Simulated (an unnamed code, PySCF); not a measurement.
System: CH7FNSi2, net charge 0, doublet state. It need not be the lowest isomer of its formula. SMILES: C[Si@H](F)[N][SiH3]
Structure (B3LYP-D3(BJ)/def2-TZVP (unnamed code) minimum search):
```
N
Si 1 1.7013
F 2 1.6115 1 113.90
Si 1 1.7186 2 144.36 3 2.45
H 2 1.4790 3 106.08 1 116.65
H 4 1.4809 1 110.10 2 -152.17
H 4 1.4833 6 109.01 1 -126.07
H 4 1.4873 6 109.33 7 -119.27
C 2 1.8611 5 113.83 3 -118.15
H 9 1.0905 2 110.58 5 -57.87
H 9 1.0912 10 108.51 2 121.70
H 9 1.0918 10 108.87 11 117.61
```
Charge 0, spin multiplicity 2.


Property: enthalpy of formation at 298 K (from the atomisation energy, B3LYP-D3(BJ)/def2-TZVP harmonic zero-point and thermal terms from PySCF, and the atoms' enthalpies of formation in the G2/97 table, which holds older values for B and Si; no spin-orbit terms, and no core term in the frozen-core levels), in kcal/mol. Correlated levels leave the core frozen unless marked. Open shells are spin-unrestricted. No spin-orbit coupling. No relativistic terms. The coupled-cluster limit lacks core correlation, which all-electron functionals hold. Basis-set limits of correlation are two-point, X^-3; Hartree-Fock from the larger set. The bracket is a focal-point correction in the basis named.

```tsv
level	program	enthalpy of formation at 298 K (kcal/mol)
HF-D4/def2-TZVPD	PySCF + dftd4	155.6
PBE-D4/def2-TZVPD	unnamed code + dftd4	-81.0
revPBE/def2-TZVPD	unnamed code	-43.1
r2SCAN-D4/def2-TZVPD	unnamed code + dftd4	-77.2
```

**Question.** Estimate the value at RI-MP2/CBS(cc-pV(T+d)Z,cc-pV(Q+d)Z)+[CCSD(T)-MP2]/cc-pV(T+d)Z as computed with the unnamed code.

**Answer.** -76.6 kcal/mol
